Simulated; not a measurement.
A made-up structure of CH2OS2, closed shell:

C1  (-0.297, 0.434, -0.054)
O2  (-0.070, -0.338, 1.116)
S3  (1.145, -1.321, 0.472)
S4  (0.180, -0.807, -1.320)
H5  (0.383, 1.292, -0.093)
H6  (0.188, -0.745, -2.678)
(Å)

It is relaxed with PBE-D4/def2-SVP and then PBE0-D4/def2-TZVP. Atoms count as bonded within 1.22 times the sum of their covalent radii (H–H: 0.88 Å). The end point is not checked to be a true minimum.

Does its bonding change? (A judgement: the text doesn't fix the answer.)

The calculation gives: Yes. Formed: C1–S3; broken: S3–S4.

Where it ends: The first stage lowers the energy by 5.43 eV in 12 steps. It ends as CH₂OS₂ ([SH][CH]1[O][S]1):
C1  (0.373, -0.072, -0.189)
O2  (-0.486, -0.489, 0.817)
S3  (1.161, -0.824, 1.192)
S4  (0.411, -0.974, -1.717)
H5  (0.475, 1.007, -0.282)
H6  (-0.405, -0.132, -2.377)
(Å)

Labels in which every atom is bracketed show which atoms are joined, not bond orders.

For scale, one of the runs: PBE0-D4/def2-TZVP relaxation, 148 basis functions, launched by `dft run in.yaml --threads 2 --pin off --events-out ev --progress --plain --max-ram 4352MiB`. Hardware: 2 CPU threads of an Intel Xeon Platinum 8259CL, shared host. Wall time about 27 s.
